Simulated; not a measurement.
Ideal-gas functions of AlH5N2, SMILES `[NH2][AlH][NH2]` at 600 K and 1 bar, from a frequency run at PBE0-D4/def2-TZVP.

Molar mass 60.04 g/mol, point group C2v (symmetry number 2), electronic degeneracy 1, moments of inertia 18.892, 83.467, 102.359 u Å². Harmonic wavenumbers (cm⁻¹, unscaled): 203, 269, 350, 352, 377, 515, 536, 678, 719, 776, 886, 1564, 1573, 1946, 3615, 3615, 3704, 3704.

Use S(trans) = R[1.5 ln M + 2.5 ln T − 1.1517]; rotational temperatures θ = 24.2544 K / I; S(rot) = R[ln(√π/σ · √(T³/θAθBθC)) + 1.5]; for each mode x = 1.438777 ν̃/T, S = R[x/(eˣ − 1) − ln(1 − e⁻ˣ)] and H = RT x/(eˣ − 1); 1 cm⁻¹ = 0.0119627 kJ/mol; R = 8.31446 J/(mol·K).

Problem. By hand: the entropy, in J/(mol·K).

Solution. Translation 174.5. Rotation: θ = 1.2838, 0.2906, 0.237 K, giving 101.3. Vibration, mode by mode: 14.38, 12.10, 10.01, 9.97, 9.43, 7.07, 6.78, 5.13, 4.74, 4.26, 3.45, 0.95, 0.93, 0.45, 0.01, 0.01, 0.01, 0.01, in all 89.7. Electronic 0.0. Sum 365.5 J/(mol·K).

Problem. By hand: H − E and G − E in kJ/mol, counted from the electronic energy.

Solution. Zero-point energy ½ × 25382 × 0.0119627 = 151.8; thermal vibration 30.0; translation, rotation and pV give 4 RT = 20.0. H − E = 201.8 kJ/mol, and G − E = 201.8 − 600 × 365.5/1000 = -17.5 kJ/mol.

Vibration gives 25 % of the entropy. The sum counts one conformer and one mirror image; others add a mixing term.

Wall times of runs on this molecule (8 atoms): PBE0-D4/def2-TZVP relaxation, 6 s; PBE0-D4/def2-TZVP vibrational analysis, 34 s. They ran on 4 threads of Intel Xeon Platinum 8259CL. The hosts were shared, so the times are rough. The program was a development build.
